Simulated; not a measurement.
# HCl ··· CH2F2

The pair of HCl (SMILES Cl, atoms 1–2) and CH2F2 (SMILES FCF, atoms 3–7), both closed shells, in one local arrangement (a lower one may exist), relaxed at PBE0-D4/def2-TZVP:

Cl1  (0.113, -0.642, -2.735)
H2  (0.185, 0.337, -1.908)
F3  (0.341, 0.991, 0.093)
C4  (-0.020, 0.000, 0.957)
F5  (-1.300, 0.203, 1.319)
H6  (0.060, -0.957, 0.435)
H7  (0.620, 0.069, 1.839)
(Å)

Program: an electronic-structure code. Basis: def2-TZVPPD, with def2-QZVPPD for the basis limit. Cores are frozen in the correlated methods. B3LYP uses VWN-RPA correlation. Extrapolation: Hartree–Fock as exp(−7.88 √X), correlation as X^−2.97. Interaction energies count from these two fragments, frozen as in the pair, with the counterpoise correction; negative means bound.

What is the interaction energy by CCSD(T) at an estimated basis limit (MP2 extrapolated from triple and quadruple zeta, plus CCSD(T) − MP2 in triple zeta)? (Judge from chemistry; the value comes from the calculation.)

Computed: -2.63 kcal/mol. Hartree–Fock alone gives -0.89 kcal/mol at the basis limit. It counts from the two fragments frozen as in the pair.

The same quantity by other methods in triple zeta, and each one's difference from that estimate:
```json
{"method": "PBE-D4", "E_int (kcal/mol)": "-2.74", "difference": "-0.12"}
{"method": "revPBE-D4", "E_int (kcal/mol)": "-2.19", "difference": "0.43"}
{"method": "BLYP-D4", "E_int (kcal/mol)": "-2.40", "difference": "0.23"}
{"method": "r2SCAN-D4", "E_int (kcal/mol)": "-2.75", "difference": "-0.12"}
{"method": "B97M-V", "E_int (kcal/mol)": "-2.71", "difference": "-0.08"}
{"method": "PBE0-D4", "E_int (kcal/mol)": "-2.65", "difference": "-0.02"}
{"method": "B3LYP-D4", "E_int (kcal/mol)": "-2.59", "difference": "0.04"}
{"method": "HSE06-D4", "E_int (kcal/mol)": "-2.64", "difference": "-0.01"}
{"method": "wB97X-V", "E_int (kcal/mol)": "-2.60", "difference": "0.03"}
{"method": "wB97M-V", "E_int (kcal/mol)": "-2.55", "difference": "0.08"}
{"method": "B2PLYP", "E_int (kcal/mol)": "-1.96", "difference": "0.67"}
{"method": "HF", "E_int (kcal/mol)": "-0.88", "difference": "1.75"}
{"method": "MP2", "E_int (kcal/mol)": "-2.38", "difference": "0.24"}
{"method": "CCSD", "E_int (kcal/mol)": "-2.01", "difference": "0.62"}
{"method": "CCSD(T)", "E_int (kcal/mol)": "-2.26", "difference": "0.37"}
```
Differences are method less estimate.

Which atoms make the shortest contact between the fragments?

H2 and F3, 2.11 Å apart.

Basis-set superposition shift (counterpoise-corrected less uncorrected): CCSD(T) 0.55; MP2 0.52; HF 0.06; PBE0-D4 0.08; wB97M-V 0.07 kcal/mol.

T1 diagnostic: at most 0.012.

For scale, one of the runs: CCSD(T)/def2-TZVPPD, 219 basis functions, launched by `dft run in.yaml --threads 4 --pin off --events-out ev --progress --plain --max-ram 9574MiB`. Time: 63 s of wall clock on 4 CPU threads of an Arm Neoverse V2; the host was shared. Peak host memory: 3.5 GiB.
